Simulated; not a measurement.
Born–Oppenheimer molecular dynamics of BFH3N (6 atoms, charge 0, multiplicity 1). It goes on from the last frame of an earlier run, with new velocities.

Computed with RKS PBE0-D4/6-31G* in the program.

```
ensemble        : NVT, Nosé–Hoover chain
time step       : 0.5 fs
steps asked     : 250
set temperature : 300 K
thermostat      : time constant 50 fs, chain length 3
seed            : 58664
```

First frame:

```xyz
6
Properties=species:S:1:pos:R:3
B -0.086 -0.015 0.018
H -0.004 -0.434 1.099
F 0.990 0.454 -0.638
N -1.211 -0.006 -0.742
H -2.128 -0.304 -0.418
H -1.168 0.501 -1.652
```

(1) What does the run give?

(2) What happens to the structure?

(3) How do temperature and energy run in time?

Results:

(1) All steps were run.

```yaml
steps_done: 250
time_covered: 125 fs
mean_temperature_over_the_second_half: 286 K
spread_of_the_potential_energy_over_the_second_half: 6.7 meV per atom
mean_potential_energy_of_the_second_half_above_the_start: 3.8 meV per atom
```

The conserved energy stayed within 0.14 meV per atom of its start (net change 0.094 meV per atom), so the integration is sound. A run of 0.12 ps of so small a system gives no equilibrium averages.

(2) The same pairs are bonded in the first frame and the last. Pairs count as bonded within 1.25 times the sum of covalent radii (0.12 Å more for H–H). The details hang on the random start.

(3) 
```csv
time (fs),T (K),potential energy less start (eV),conserved less start (meV/atom)
0.0,300,0.000,0.00
6.0,201,0.051,0.06
12.0,352,-0.027,-0.05
18.0,413,-0.058,-0.05
24.0,202,0.050,0.08
30.0,338,-0.022,-0.06
36.0,133,0.084,-0.04
42.0,308,-0.006,0.01
48.0,365,-0.033,-0.03
54.0,386,-0.043,-0.08
60.0,403,-0.051,-0.01
66.0,134,0.088,0.02
72.0,367,-0.032,-0.13
78.0,211,0.051,0.05
84.0,390,-0.038,-0.02
90.0,405,-0.042,-0.11
96.0,287,0.023,0.06
102.0,353,-0.008,0.02
108.0,231,0.058,-0.07
114.0,249,0.053,0.01
120.0,235,0.066,0.09
```

Run time: 3.4 min on 1 thread of Intel(R) Xeon(R) Platinum 8488C (Sapphire Rapids), on a shared host, peak memory 0.11 GiB.
